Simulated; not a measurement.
Breaking the C1–Cl2 bond in CH3Cl (SMILES CCl) (multiplicity 1 held, fragments rigid). Energies count from the point at 1.794 Å.
Geometry at that point (charge 0, multiplicity 1):
```xyz
5

C     -1.1320    -0.0580    -0.0264
Cl     0.6595     0.0338     0.0154
H     -1.4222    -0.7002    -0.8524
H     -1.4752    -0.4716     0.9171
H     -1.5225     0.9452    -0.1677
```

R- and RO- levels are restricted; in cc, def2 and unpolarised 6-31G sets they are followed outwards from rest. Active spaces are followed from a long bond inwards. Levels need not reach the same state.

Correlated levels freeze the cores.

Programs: an electronic-structure code. Values without a source in brackets are computed.

Q: Give the energy at R = 5.742 Å at the level R-HF/cc-pV(T+d)Z.

A: 169.2 kcal/mol

Q: Estimate the energy at R = 5.742 Å that R-PBE/cc-pV(T+d)Z returns for this input.

A: 112.6 kcal/mol

Q: Predict the energy at R = 5.742 Å from FIC-MRCISD+Q on CASSCF(6,4)/cc-pV(T+d)Z.

A: 88.5 kcal/mol

Doubts at one or more of the structures used: a restricted determinant that unrestricted orbitals would lower (R-HF/cc-pV(T+d)Z, R-PBE/cc-pV(T+d)Z); active orbitals that take no part (FIC-MRCISD+Q on CASSCF(6,4)/cc-pV(T+d)Z).
